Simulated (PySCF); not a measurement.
# 2-fluoropropene: NMR shifts, electronic excitations and K edges in gas and solvents, part 2 of 2

PySCF 2.14.0. Atoms count from 0.

**6. Excited states and response: CAM-B3LYP/def2-SVPD in chloroform**

The job: settings as JSON, then the geometry in Å.

```
{"job": {"kind": "uv", "xc": "CAM-B3LYP", "basis": "def2-SVPD", "solvent": "chloroform", "nstates": 6, "ntriplets": 0}, "charge": 0, "multiplicity": 1}
C      1.278523     0.395298     0.476381
C      0.140960     0.417447    -0.213154
C     -0.966377    -0.572549    -0.191231
F     -0.108848     1.434200    -1.050517
H      1.489774    -0.427381     1.159086
H      2.010242     1.197089     0.366897
H     -1.897393    -0.096347     0.156183
H     -0.731191    -1.416830     0.468524
H     -1.156520    -0.952791    -1.207440
```

Level: TDDFT CAM-B3LYP/def2-SVPD, vertical, IEF-PCM chloroform (non-equilibrium linear response), core orbitals frozen in the response.

Standard output:

```text
coarse grid: 7448 points
cycle   1  E = -216.8300469672  dE =  3.779e-01  |g| = 4.599e-01  |ddm| = 4.013e+00
cycle   2  E = -216.8264726887  dE =  3.574e-03  |g| = 5.173e-01  |ddm| = 8.779e-01
cycle   3  E = -216.8724252136  dE = -4.595e-02  |g| = 4.278e-02  |ddm| = 4.789e-01
cycle   4  E = -216.8727676839  dE = -3.425e-04  |g| = 1.805e-02  |ddm| = 7.130e-02
cycle   5  E = -216.8728405988  dE = -7.291e-05  |g| = 5.558e-03  |ddm| = 2.871e-02
cycle   6  E = -216.8728468763  dE = -6.277e-06  |g| = 1.662e-03  |ddm| = 8.193e-03
final grid: 72088 points
cycle   7  E = -216.9091339096  dE = -1.707e-05  |g| = 3.945e-03  |ddm| = 4.542e-02
cycle   8  E = -216.9091326424  dE =  1.267e-06  |g| = 4.911e-03  |ddm| = 7.742e-03
cycle   9  E = -216.9091367762  dE = -4.134e-06  |g| = 2.330e-04  |ddm| = 3.467e-03
cycle  10  E = -216.9091367868  dE = -1.057e-08  |g| = 9.575e-05  |ddm| = 3.991e-04
cycle  11  E = -216.9091367891  dE = -2.351e-09  |g| = 1.385e-05  |ddm| = 1.865e-04
cycle  12  E = -216.9091367892  dE = -5.826e-11  |g| = 9.097e-06  |ddm| = 4.029e-05
converged SCF energy = -216.9091367892

Static polarisability (au): isotropic 47.984, principal 37.271 44.380 62.302

Singlet excitations
state   eV       nm        f      main configurations
  1   6.9841    177.5   0.02546   H->L 0.93
  2   7.2414    171.2   0.50487   H->L+1 0.97
  3   8.1515    152.1   0.02026   H->L+2 0.74, H->L+3 0.17
  4   8.4500    146.7   0.01481   H->L+3 0.36, H->L+4 0.30, H->L+2 0.20
  5   8.5865    144.4   0.00459   H->L+4 0.55, H->L+3 0.40
  6   9.0219    137.4   0.00026   H-1->L+1 0.95
```

Run time: 3.3 s. Hardware: 1 thread of AMD EPYC 9R45, shared host; peak memory 0.58 GiB.

Key values: HOMO -8.70 eV, LUMO 1.48 eV; lowest singlet 6.98 eV.

**7. TDDFT and polarisability: CAM-B3LYP/def2-SVPD in dimethylsulfoxide**

Settings changed since step 6:

```diff
@@ -1,2 +1,2 @@
-{"job": {"kind": "uv", "xc": "CAM-B3LYP", "basis": "def2-SVPD", "solvent": "chloroform", "nstates": 6, "ntriplets": 0}, "charge": 0, "multiplicity": 1}
+{"job": {"kind": "uv", "xc": "CAM-B3LYP", "basis": "def2-SVPD", "solvent": "dimethylsulfoxide", "nstates": 6, "ntriplets": 0}, "charge": 0, "multiplicity": 1}
 C      1.278523     0.395298     0.476381
```

Method: TDDFT CAM-B3LYP/def2-SVPD, vertical, IEF-PCM dimethylsulfoxide (non-equilibrium linear response), core orbitals frozen in the response.

Standard output:

```text
coarse grid: 7448 points
cycle   1  E = -216.8315546788  dE =  3.764e-01  |g| = 4.582e-01  |ddm| = 4.013e+00
cycle   2  E = -216.8285457652  dE =  3.009e-03  |g| = 5.119e-01  |ddm| = 8.821e-01
cycle   3  E = -216.8735192424  dE = -4.497e-02  |g| = 4.219e-02  |ddm| = 4.789e-01
cycle   4  E = -216.8738472991  dE = -3.281e-04  |g| = 1.825e-02  |ddm| = 7.015e-02
cycle   5  E = -216.8739205122  dE = -7.321e-05  |g| = 5.705e-03  |ddm| = 2.787e-02
cycle   6  E = -216.8739272044  dE = -6.692e-06  |g| = 1.578e-03  |ddm| = 8.333e-03
final grid: 72088 points
cycle   7  E = -216.9102109517  dE = -1.720e-05  |g| = 3.760e-03  |ddm| = 4.547e-02
cycle   8  E = -216.9102099070  dE =  1.045e-06  |g| = 4.636e-03  |ddm| = 7.455e-03
cycle   9  E = -216.9102135524  dE = -3.645e-06  |g| = 2.284e-04  |ddm| = 3.232e-03
cycle  10  E = -216.9102135626  dE = -1.022e-08  |g| = 9.648e-05  |ddm| = 3.980e-04
cycle  11  E = -216.9102135650  dE = -2.406e-09  |g| = 1.469e-05  |ddm| = 1.894e-04
cycle  12  E = -216.9102135651  dE = -6.986e-11  |g| = 1.006e-05  |ddm| = 4.343e-05
converged SCF energy = -216.9102135651

Static polarisability (au): isotropic 51.839, principal 40.794 47.582 67.142

Singlet excitations
state   eV       nm        f      main configurations
  1   6.9958    177.2   0.02749   H->L 0.94
  2   7.2388    171.3   0.50947   H->L+1 0.97
  3   8.1759    151.6   0.01959   H->L+2 0.71, H->L+3 0.19
  4   8.4842    146.1   0.01812   H->L+3 0.47, H->L+2 0.25, H->L+4 0.17
  5   8.6311    143.6   0.00147   H->L+4 0.68, H->L+3 0.26
  6   9.0202    137.5   0.00033   H-1->L+1 0.94
```

Run time: 3.4 s. Hardware: 1 thread of AMD EPYC 9R45, shared host; peak memory 0.58 GiB.

Key values: HOMO -8.70 eV, LUMO 1.50 eV; lowest singlet 7.00 eV.

**8. K-edge absorption: BHandHLYP/aug-pcX-1+pcseg-1**

Settings changed since step 7:

```diff
@@ -1,2 +1,2 @@
-{"job": {"kind": "uv", "xc": "CAM-B3LYP", "basis": "def2-SVPD", "solvent": "dimethylsulfoxide", "nstates": 6, "ntriplets": 0}, "charge": 0, "multiplicity": 1}
+{"job": {"kind": "xas", "xc": "BHandHLYP", "basis": {"default": "aug-pcX-1", "H": "pcseg-1"}}, "charge": 0, "multiplicity": 1}
 C      1.278523     0.395298     0.476381
```

With the program's defaults for keys left out, this is: core-valence-separated TDA BHandHLYP/aug-pcX-1 H:pcseg-1, K edges, non-relativistic, gas phase.

Standard output:

```text
coarse grid: 7448 points
cycle   1  E = -216.9413192459  dE =  3.944e-01  |g| = 4.717e-01  |ddm| = 3.328e+00
cycle   2  E = -216.9468594122  dE = -5.540e-03  |g| = 4.890e-01  |ddm| = 6.604e-01
cycle   3  E = -216.9846304887  dE = -3.777e-02  |g| = 4.510e-02  |ddm| = 3.243e-01
cycle   4  E = -216.9850253839  dE = -3.949e-04  |g| = 1.879e-02  |ddm| = 5.905e-02
cycle   5  E = -216.9851121175  dE = -8.673e-05  |g| = 3.329e-03  |ddm| = 2.241e-02
cycle   6  E = -216.9851148510  dE = -2.733e-06  |g| = 8.714e-04  |ddm| = 3.720e-03
final grid: 72088 points
cycle   7  E = -217.0068096965  dE = -5.429e-05  |g| = 2.769e-03  |ddm| = 2.471e-02
cycle   8  E = -217.0068099133  dE = -2.168e-07  |g| = 2.361e-03  |ddm| = 4.197e-03
cycle   9  E = -217.0068109791  dE = -1.066e-06  |g| = 4.133e-04  |ddm| = 2.025e-03
cycle  10  E = -217.0068110022  dE = -2.311e-08  |g| = 1.591e-04  |ddm| = 3.542e-04
cycle  11  E = -217.0068110069  dE = -4.681e-09  |g| = 9.896e-06  |ddm| = 1.032e-04
cycle  12  E = -217.0068110070  dE = -4.599e-11  |g| = 6.868e-06  |ddm| = 2.033e-05
converged SCF energy = -217.0068110070

C K edge
   eV          f      from atoms
  282.986   0.05347   C0
  284.842   0.07304   C1
  285.653   0.00943   C0
  285.816   0.00775   C2
  285.833   0.00801   C2
  286.145   0.02543   C0
  286.483   0.03156   C2
  286.924   0.00361   C0
  287.050   0.02816   C2
  287.062   0.01025   C0
  287.330   0.00116   C2
  287.373   0.00006   C0
  287.829   0.00614   C2
  287.889   0.00484   C0
  288.065   0.04478   C1
  288.192   0.00509   C2

F K edge
   eV          f      from atoms
  686.053   0.00921   F3
  686.421   0.01842   F3
  687.419   0.02102   F3
  687.893   0.00252   F3
  688.285   0.00023   F3
  688.422   0.00414   F3
  689.027   0.00163   F3
  689.134   0.00303   F3
```

Run time: 2.6 s. Hardware: 1 thread of AMD EPYC 9R45, shared host; peak memory 0.59 GiB.

**9. Side by side: NMR shifts**

Shifts (ppm), means over like atoms, with basis size and wall time:

```csv
run,C1,C0,C2,H5,H4,H6,F3,functions,time
PBE0/pcSseg-1 in chloroform,174.8,95.4,20.6,4.72,4.55,1.98,-83.1,93,2.6 s
PBE0/pcSseg-1 in dimethylsulfoxide,175.6,95.4,20.7,4.72,4.63,2.02,-83.7,93,2 s
```

The continuum's effect on the ground state:

```csv
solvent,ε,polarisation energy (Eh),μ (D)
chloroform,4.71,-0.0030,1.81
dimethylsulfoxide,46.83,-0.0043,1.91
```

**10. Comparing the runs: electronic excitations**

Excitations and ground-state properties, with basis size and wall time:

```csv
run,lowest singlet (eV),brightest (eV),f,gap (eV),α (Å³),μ (D),functions,time
CAM-B3LYP/def2-SVPD,6.96,7.42,0.417,10.08,5.89,1.62,123,3.8 s
CAM-B3LYP/def2-SVPD in chloroform,6.98,7.24,0.505,10.18,7.11,1.91,123,3.3 s
CAM-B3LYP/def2-SVPD in dimethylsulfoxide,7.00,7.24,0.509,10.20,7.68,2.03,123,3.4 s
```

The continuum's effect on the ground state:

```csv
solvent,ε,polarisation energy (Eh),μ (D)
chloroform,4.71,-0.0031,1.91
dimethylsulfoxide,46.83,-0.0044,2.03
```

**11. Outcome**

The summary covers parts 1 to 2.

```
                                                                          quantity                                                  value
                                              rotational constants (main isotopes)                                  10.21, 9.10, 4.96 GHz
                                13C shifts against TMS (PBE0/pcSseg-1, chloroform)                                  174.8, 95.4, 20.6 ppm
1H shifts against TMS (PBE0/pcSseg-1, chloroform, means over atoms taken as alike)                                   4.72, 4.55, 1.98 ppm
                              19F shifts against CFCl3 (PBE0/pcSseg-1, chloroform)                                              -83.1 ppm
                                              lowest singlet (CAM-B3LYP/def2-SVPD)                            6.96 eV (178 nm), f = 0.016
                                          brightest single state of those computed                            state 2, 7.42 eV, f = 0.417
                                                                          C K edge  first line 282.99 eV, strongest 284.84 eV (f = 0.073)
                                                                          F K edge  first line 686.05 eV, strongest 687.42 eV (f = 0.021)
                                                          range of the shift of C1                                     174.8 to 175.6 ppm
                                                       range of the lowest singlet                                        6.96 to 7.00 eV
```

In words: Over 6 steps the energy fell by 0.140 eV; of the close pairs, C2–H8 changed most, 1.059 to 1.102 Å. No frequency check was run at this level, so the end point may be a saddle. At PBE0/pcSseg-1: The largest span, 202 ppm, is at F3, where the paramagnetic term is -214 ppm. The first singlet state (HOMO→LUMO 0.92) lies at 6.96 eV and is weak; of the 6 states computed, the strongest absorption comes from state 2 at 7.42 eV. At the C edge the strongest single line lifts a 1s electron of C1 into several orbitals, led by LUMO+2 (weight 0.67), 1.9 eV above the first line. At the F edge the strongest single line lifts a 1s electron of F3 into several orbitals, led by LUMO+3 (weight 0.55), 1.4 eV above the first line. Absolute edge energies from this method are off by several eV; spacings are better. In ppm, C1 moves most: its shift spreads over 0.8 ppm, from 174.8 (PBE0/pcSseg-1 in chloroform) to 175.6 (PBE0/pcSseg-1 in dimethylsulfoxide). Part of that comes from the computed reference. The continuum holds electrostatics alone: no hydrogen bonds to the solvent, and the gas-phase geometry is kept. The lowest singlet runs from 6.96 eV (CAM-B3LYP/def2-SVPD) to 7.00 eV (CAM-B3LYP/def2-SVPD in dimethylsulfoxide), while the orbital gap spans 10.08 to 10.20 eV. The lowest state need not be the same one in every run.
